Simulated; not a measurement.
Diatomic BH, closed-shell singlet (the spin of the measured ground state).

D_e counts from the fitted minimum to each atom's lowest state at the same level, without counterpoise. The singlet is restricted.

Frozen-core correlation. CBS: X⁻³ extrapolation of the correlation energy, Hartree–Fock from the larger set.

The values were computed with an electronic-structure code (Gaussian orbitals).

PBE/def2-TZVPP gives 81.20 kcal/mol for the bond energy D_e.

Where do these levels fall relative to PBE: r2SCAN/def2-TZVPP, PBE0/def2-TZVPP, wB97M-V/def2-TZVPP, B2PLYP/def2-TZVPP, CCSD(T)/CBS(aug-cc-pVQZ, aug-cc-pV5Z).

r2SCAN/def2-TZVPP -1.80; PBE0/def2-TZVPP -0.68; wB97M-V/def2-TZVPP 4.25; B2PLYP/def2-TZVPP 1.65; CCSD(T)/CBS(aug-cc-pVQZ, aug-cc-pV5Z) 3.53 kcal/mol. 3 of 5 lie above PBE; the widest gap is to wB97M-V/def2-TZVPP.

Doubts at one or more of the structures used: a restricted determinant that unrestricted orbitals would lower (B2PLYP/def2-TZVPP, CCSD(T)/CBS(aug-cc-pVQZ, aug-cc-pV5Z)).

The program is a code for electronic structure.
